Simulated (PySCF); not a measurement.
Isomers of [C5H14P]+. Method used: TDDFT PBE0/def2-SVPD, vertical, gas phase, core orbitals frozen in the response in PySCF 2.14.0, density-fitted response routines. Geometries: GFN2-xTB; one conformer of each isolated species. Triplets are in the Tamm–Dancoff approximation. Ions are computed without counter-ions or solvent.

A. `CCCC[PH2+]C`
B. `CCC[PH+](C)C`
C. `C[PH2+]C(C)(C)C`

Lowest singlet levels (six at most, fewer where fewer were computed) with oscillator strengths:

1. 8.32 eV (f 0.037); 8.62 eV (f 0.004); 8.62 eV (f 0.007); 8.70 eV (f 0.042); 8.82 eV (f 0.035); 8.94 eV (f 0.002); T1 7.69 eV
2. 7.84 eV (f 0.027); 7.85 eV (f 0.002); 8.03 eV (f 0.006); 8.06 eV (f 0.017); 8.20 eV (f 0.001); 8.37 eV (f 0.001); T1 7.69 eV
3. 8.68 eV (f 0.001); 8.73 eV (f 0.008); 8.96 eV (f 0.008); 9.01 eV (f 0.007); 9.08 eV (f 0.014); 9.12 eV (f 0.011); T1 8.39 eV

Problem. Which spectrum belongs to which structure?

Solution. 1 = C, 2 = A, 3 = B.
- A: S1 at 7.84 eV, HOMO→LUMO (59%), HOMO-1→LUMO (37%); Löwdin shares by element: HOMO (one of a set within 0.03 eV) carbon 46% or more, hydrogen 19% or more (atoms not listed hold the other 34%); LUMO phosphorus 38%, hydrogen 27% or more, carbon 12% or more (atoms not listed hold the other 23%); HOMO -13.16 and LUMO -4.37 eV.
- B: S1 at 8.68 eV, HOMO→LUMO (77%), HOMO→LUMO+1 (18%); Löwdin shares by element: HOMO carbon 44% or more, hydrogen 23% or more (atoms not listed hold the other 33%); LUMO phosphorus 27%, hydrogen 20% or more, carbon 18% or more (atoms not listed hold the other 35%); HOMO -13.62 and LUMO -3.83 eV.
- C: S1 at 8.32 eV, HOMO→LUMO (97%); Löwdin shares by element: HOMO carbon 40% or more, phosphorus 19% (atoms not listed hold the other 42%); LUMO phosphorus 36%, hydrogen 22% or more, carbon 10% or more (atoms not listed hold the other 33%); HOMO -13.85 and LUMO -4.29 eV; point group Cs.

Timing: 3 timed runs behind this (TDDFT PBE0/def2-SVPD; inputs of 20 atoms) needed 28 s to 3.2 min of wall time each, on one thread of Arm Neoverse V1 (where recorded). Some hosts were shared, so the times are rough.
